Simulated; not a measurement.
**CH4Al+ (triplet): trial inputs and their diagnosis**

2 inputs are run for CH4Al+ (triplet) as typed; the log has to tell whether the result can be used and what must change.

The runs use an electronic-structure code, Gaussian basis; the settings change from run to run.

20 further runs of the same task are left out: 1 for a mislabelled method, 8 that didn't finish, 11 set aside as unsound or not needed.

### Step 1. The system

The geometry is a PBE0/def2-TZVP stationary point (not a proven minimum) of the parent state, kept for this charge and spin.

6 atoms, charge 1, spin multiplicity 3.

Atoms are counted from 1 here; the program's logs count them from 0.

Bond lengths: Al1–C2 1.965 Å, Al1–H3 1.609 Å, C2–H4 1.091 Å, C2–H5 1.096 Å, C2–H6 1.096 Å. Angles: C2–Al1–H3 117.6°, Al1–C2–H4 114.3°, Al1–C2–H5 109.3°, Al1–C2–H6 109.3°, H4–C2–H5 108.3°, H4–C2–H6 108.3°, H5–C2–H6 106.9°.

### Step 2. Input 1

Contents of in.yaml:

```yaml
crystal:
  periodic: [false, false, false]
  atoms:
    - {symbol: Al, position_ang: [0.000000, -0.100225, 0.690538]}
    - {symbol: C, position_ang: [0.000000, 0.082589, -1.266301]}
    - {symbol: H, position_ang: [0.000000, 1.250798, 1.564976]}
    - {symbol: H, position_ang: [0.000000, -0.865219, -1.806220]}
    - {symbol: H, position_ang: [0.880712, 0.656598, -1.577205]}
    - {symbol: H, position_ang: [-0.880712, 0.656598, -1.577205]}
basis:
  gaussian: {orbitals: cc-pVDZ}
total_charge: 1
magnetization: {spin_polarized: false, initial_magnetization: 2}
correlation: {method: sc_nevpt2, electrons: outside_noble_gas, active_space: {window: {electrons: 4, orbitals: 4}, states: [{multiplicity: 3, weights: []}]}}
scf: {lower_state_search: off}
```

Command:

```sh
$ dft run in.yaml --threads 1 --pin off --events-out ev --progress --plain --max-ram 2393MiB
```

The program printed:

```text
Error: set 0 has no weights, but each of its states needs one positive weight
```

Wall time 0.03 s (1 thread of Arm Neoverse V2, shared host).

**Diagnosis.** The run was refused. The list of states asked for (weights, spin or count) can't be met. Cure: mend what the message names.

### Step 3. Input 2

Contents of in.yaml:

```yaml
crystal:
  periodic: [false, false, false]
  atoms:
    - {symbol: Al, position_ang: [0.000000, -0.100225, 0.690538]}
    - {symbol: C, position_ang: [0.000000, 0.082589, -1.266301]}
    - {symbol: H, position_ang: [0.000000, 1.250798, 1.564976]}
    - {symbol: H, position_ang: [0.000000, -0.865219, -1.806220]}
    - {symbol: H, position_ang: [0.880712, 0.656598, -1.577205]}
    - {symbol: H, position_ang: [-0.880712, 0.656598, -1.577205]}
basis:
  gaussian: {orbitals: cc-pVDZ}
total_charge: 1
magnetization: {spin_polarized: false, initial_magnetization: 2}
correlation: {method: fic_mrcisd_q, electrons: outside_noble_gas, active_space: {window: {electrons: 4, orbitals: 4}, places: [1, 2]}}
```

Same command.

The program printed:

```text
Error: invalid value for `correlation.active_space`: name one of window, places and ras
```

Wall time 0.03 s (1 thread of Arm Neoverse V2, shared host).

**Diagnosis.** The run was refused. The active space is defined twice. To mend it, keep one definition.

### Step 4. Summary

```csv
input,level,ended,cause,time
1,"NEVPT2(4,4)/cc-pVDZ",refused,"the list of states asked for (weights, spin or count) can't be met",0.03 s
2,"MRCISD+Q(4,4)/cc-pVDZ",refused,the active space is defined twice,0.03 s
```

2 refused.
